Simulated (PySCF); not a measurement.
All values below come from B3LYP-D3(BJ)/def2-TZVP in PySCF. All species are isolated molecules in the gas phase. 

Reference species (SMILES): `[CH2][SiH2][CH2]` (neutral, multiplicity 3).

```json
{
  "dipole_moment": "0.66 D",
  "highest_occupied_spin_orbital": "-6.52 eV"
}
```

After one change: the dipole moment falls by 0.66 D; the highest occupied spin orbital increases by 0.68 eV.

Which change was made? The new species is one of these.
A. `[CH2]C([CH2])=C`
B. `[CH2]CC[CH2]`
C. `C1=CC=C1`
D. `[CH2]C([CH2])=N`

A, `[CH2]C([CH2])=C`
